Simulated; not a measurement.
Ideal-gas functions of C$_{4}$H$_{3}$S (`[c]1cccs1`) radical at 600 K and 1 bar, from a frequency run at PBE0-D4/def2-TZVP.

Molar mass 83.14 g/mol, point group Cs (symmetry number 1), electronic degeneracy 2, moments of inertia 55.827, 94.092, 149.919 u Å². Harmonic wavenumbers (cm⁻¹, unscaled): 399, 537, 617, 688, 750, 791, 852, 880, 905, 1052, 1098, 1228, 1355, 1437, 1569, 3218, 3244, 3262.

Use S(trans) = R[1.5 ln M + 2.5 ln T − 1.1517]; rotational temperatures θ = 24.2544 K / I; S(rot) = R[ln(√π/σ · √(T³/θAθBθC)) + 1.5]; for each mode x = 1.438777 ν̃/T, S = R[x/(eˣ − 1) − ln(1 − e⁻ˣ)] and H = RT x/(eˣ − 1); 1 cm⁻¹ = 0.0119627 kJ/mol; R = 8.31446 J/(mol·K).

**Question.** By hand: the entropy, in J/(mol·K).

**Answer.** Translation 178.5. Rotation: θ = 0.4345, 0.2578, 0.1618 K, giving 113.7. Vibration, mode by mode: 8.99, 6.76, 5.78, 5.03, 4.47, 4.14, 3.68, 3.49, 3.33, 2.53, 2.32, 1.81, 1.42, 1.21, 0.94, 0.03, 0.03, 0.03, in all 56.0. Electronic 5.8. Sum 354.0 J/(mol·K).

**Question.** By hand: H − E and G − E in kJ/mol, counted from the electronic energy.

**Answer.** Zero-point energy ½ × 23882 × 0.0119627 = 142.8; thermal vibration 22.0; translation, rotation and pV give 4 RT = 20.0. H − E = 184.8 kJ/mol, and G − E = 184.8 − 600 × 354.0/1000 = -27.6 kJ/mol.

Vibration gives 16 % of the entropy.

Wall times of runs on this molecule (8 atoms): PBE0-D4/def2-TZVP relaxation, 26 s; PBE0-D4/def2-TZVP vibrational analysis, 1.9 min. They ran on 4 threads of Arm Neoverse V1. The hosts were shared with other jobs. The program was a development build.
